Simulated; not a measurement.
**Zr (model structure, P6/mmm, No. 191): lattice parameter a by level of theory**

No measured value is used here.

| level (code) | value (Å) |
|---|---|
| LDA | 4.927 |
| PBE | 5.047 |
| PBEsol | 4.976 |
| r²SCAN | 5.042 |
| HSE06 | ? |

### Question
Complete the blanks.

### Answer

- HSE06, value (Å): 5.034

HSE06: hybrids on metals are sensitive to the k mesh and can open a false gap. K meshes differ between the levels. The program's density-functional and Hartree–Fock values are scalar-relativistic unless marked +SOC, with PAW data made under PBE.

A model structure was made by putting elements into a prototype or built by hand; it is no filed structure, need not be a known phase, and can be a saddle point held by its symmetry.
